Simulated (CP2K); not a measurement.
# C3H4F2 (SMILES F/C=C\CF) at GFN2-xTB

Aim: the energy change on altering one bond length of C3H4F2 at GFN2-xTB, from 2 runs. 

The calculation is run with CP2K 2026.2.

4 further runs of the same task are left out: 1 that didn't finish, 3 set aside as unsound or not needed.

**1. The molecule**

The species is C3H4F2 (9 atoms), meant as a singlet with charge 0. As SMILES, `F/C=C\CF`. The shape is that of a PBE0-D4/def2-TZVP optimisation. This is one conformer, not always the lowest.

Bond lengths: F1–C2 1.336 Å, C2–C3 1.320 Å, C3–C4 1.485 Å, C4–F5 1.387 Å, C2–H6 1.084 Å, C3–H7 1.084 Å, C4–H8 1.095 Å, C4–H9 1.091 Å. Some angles: F1–C2–C3 122.6°, C2–C3–C4 124.9°, C3–C4–F5 109.9°, F1–C2–H6 112.2°, C3–C2–H6 125.2°, C2–C3–H7 117.2°, C4–C3–H7 117.9°, C3–C4–H8 111.0°, C3–C4–H9 111.5°, F5–C4–H8 107.0°.

**2. The energy at GFN2-xTB**

Input file job.inp:

```
&FORCE_EVAL
 METHOD QUICKSTEP
 &DFT
  &QS
   METHOD XTB
   EPS_DEFAULT 1.0E-10
   &XTB
    GFN_TYPE TBLITE
    &TBLITE
     METHOD GFN2
    &END TBLITE
    CHECK_ATOMIC_CHARGES F
   &END XTB
  &END QS
  # no periodic images
  &POISSON
   PERIODIC NONE
   POISSON_SOLVER ANALYTIC
  &END POISSON
  &SCF
   SCF_GUESS ATOMIC
   EPS_SCF 1.0E-07
   MAX_SCF 150
   ADDED_MOS 4
   &DIAGONALIZATION
    ALGORITHM STANDARD
   &END DIAGONALIZATION
   &MIXING
    METHOD DIRECT_P_MIXING
    ALPHA 0.4
   &END MIXING
   &SMEAR ON
    METHOD FERMI_DIRAC
    ELECTRONIC_TEMPERATURE [K] 300
   &END SMEAR
  &END SCF
  &PRINT
   &MOMENTS
    PERIODIC F
    REFERENCE COM
    MAX_MOMENT 1
   &END MOMENTS
   &MO ON
    ENERGIES T
    OCCUPATION_NUMBERS T
    NDIGITS 6
    &EACH
     QS_SCF 0
    &END EACH
    ADD_LAST NUMERIC
   &END MO
   &HIRSHFELD OFF
   &END HIRSHFELD
  &END PRINT
 &END DFT
 # structure
 &SUBSYS
  # box in angstrom
  &CELL
   ABC 19.4 17.9 19.9
   PERIODIC NONE
  &END CELL
  &COORD
   SCALED T
   F    0.41165206   0.54293017   0.47200503
   C    0.46394588   0.49935475   0.45267839
   C    0.51686856   0.48418156   0.49210050
   C    0.52561082   0.51270670   0.56163317
   F    0.58834794   0.54936592   0.56737688
   H    0.45713660   0.47841061   0.40202010
   H    0.55668814   0.44809777   0.47193467
   H    0.52614175   0.46679050   0.59797990
   H    0.48478093   0.55190223   0.57507538
  &END COORD
 &END SUBSYS
&END FORCE_EVAL

&GLOBAL
 PROJECT job
 RUN_TYPE ENERGY
 PRINT_LEVEL MEDIUM
&END GLOBAL
```

Run with:

```
$ OMP_NUM_THREADS=1 cp2k.psmp -i job.inp -o job.out
```

What it wrote:

```text
CP2K| version string:                                       CP2K version 2026.2
[...]
 GLOBAL| Method name                                                        CP2K
[...]
 GLOBAL| Run type                                                         ENERGY
[...]
                             - Atoms:                                          9
[...]
                             - Spherical basis functions:                     24
[...]
 Number of electrons:                                                         30
[...]
  *** SCF run converged in    13 steps ***
[...]
  Fermi energy:                                                -0.27853674365501
[...]
 TB_DIPOLE| Moment [Debye]         -0.44313349      -1.92977534      -0.58544948
 TB_DIPOLE| Derivative [a.u.]       0.00000000       0.00000000       0.00000000
[...]
 ENERGY| Total FORCE_EVAL ( QS ) energy [hartree]            -17.889540573826267
[...]
```

It took 0.22 s on 1 thread of Arm Neoverse V2, shared host.

**3. The distorted shape, same level**

Input file calc.inp:

```
&FORCE_EVAL
  METHOD QUICKSTEP
  &DFT
    CHARGE 0
    MULTIPLICITY 1
    &QS
      METHOD XTB
      EPS_DEFAULT 1.0E-10
      &XTB
        GFN_TYPE TBLITE
        &TBLITE
          METHOD GFN2
        &END
        CHECK_ATOMIC_CHARGES F
      &END
    &END
    &POISSON
      PERIODIC NONE
      POISSON_SOLVER ANALYTIC
    &END
    # self-consistent field
    &SCF
      SCF_GUESS ATOMIC
      EPS_SCF 1.0E-07
      MAX_SCF 150
      ADDED_MOS 4
      &DIAGONALIZATION
        ALGORITHM STANDARD
      &END
      &MIXING
        METHOD DIRECT_P_MIXING
        ALPHA 0.4
      &END
      &SMEAR ON
        METHOD FERMI_DIRAC
        ELECTRONIC_TEMPERATURE [K] 300
      &END
    &END
    # extra output
    &PRINT
      &MOMENTS
        PERIODIC F
        REFERENCE COM
        MAX_MOMENT 1
      &END
      &MO ON
        ENERGIES T
        OCCUPATION_NUMBERS T
        NDIGITS 6
        &EACH
          QS_SCF 0
        &END
        ADD_LAST NUMERIC
      &END
      &HIRSHFELD OFF
      &END
    &END
  &END
  # atoms, cell and kinds
  &SUBSYS
    &CELL
      ABC [angstrom] 20.2 18.3 19.9
      PERIODIC NONE
    &END
    &COORD
      SCALED T
      F    0.39506235   0.56342855   0.48746598
      C    0.48546240   0.48670806   0.45267839
      C    0.53628913   0.47186653   0.49210050
      C    0.54468517   0.49976817   0.56163317
      F    0.60493765   0.53562609   0.56737688
      H    0.47892280   0.46622172   0.40202010
      H    0.57453171   0.43657145   0.47193467
      H    0.54519507   0.45485560   0.59797990
      H    0.50547230   0.53810697   0.57507538
    &END
  &END
&END

&GLOBAL
  PROJECT_NAME calc
  RUN_TYPE ENERGY
  PRINT_LEVEL MEDIUM
&END
```

Run with:

```
$ OMP_NUM_THREADS=1 cp2k.psmp -i calc.inp > calc.out 2>&1
```

What it wrote:

```text
CP2K| version string:                                       CP2K version 2026.2
[...]
 GLOBAL| Method name                                                        CP2K
[...]
 GLOBAL| Run type                                                         ENERGY
[...]
                             - Atoms:                                          9
[...]
                             - Spherical basis functions:                     24
[...]
 Number of electrons:                                                         30
[...]
  *** SCF run converged in    35 steps ***
[...]
  Fermi energy:                                                -0.40784801397413
[...]
 TB_DIPOLE| Moment [Debye]          2.77562000      -3.90824487      -0.68109146
 TB_DIPOLE| Derivative [a.u.]       0.00000000       0.00000000       0.00000000
[...]
 ENERGY| Total FORCE_EVAL ( QS ) energy [hartree]            -17.748381876253390
[...]
```

Run time: 0.24 s. Hardware: 1 thread of Arm Neoverse V2, shared host.

**4. Summary of results**

Level: GFN2-xTB.

| quantity | value |
| --- | --- |
| first shape: total energy | -17.88954 Eh |
| first shape: dipole moment (from atomic charges alone) | 2.06 D |
| first shape: HOMO energy | -11.84 eV |
| first shape: LUMO energy | -6.68 eV |
| first shape: HOMO–LUMO gap | 5.15 eV |
| first shape: dispersion energy | -9.46 kJ/mol |
| distorted shape: total energy | -17.74838 Eh |
| distorted shape: dipole moment (from atomic charges alone) | 4.84 D |
| distorted shape: HOMO energy | -11.58 eV |
| distorted shape: LUMO energy | -10.62 eV |
| distorted shape: HOMO–LUMO gap | 0.96 eV |
| distorted shape: dispersion energy | -8.81 kJ/mol |
| energy change with the F1–C2 bond stretched from 1.336 to 2.405 Å | 3.841 eV |

**Reading.** One bond (distorted shape) is far stretched, which a spin-restricted single reference describes badly. With the F1–C2 bond stretched from 1.336 to 2.405 Å the energy rises by 3.84 eV (89 kcal/mol). The first shape isn't relaxed at this level, so the change isn't measured from a minimum. A restricted reference can't describe the breaking bond well at this length. The dipole (first shape) comes from point charges on the atoms alone, without atomic dipoles, so it is partial. The dipole (distorted shape) comes from point charges on the atoms alone, without atomic dipoles, so it is partial.
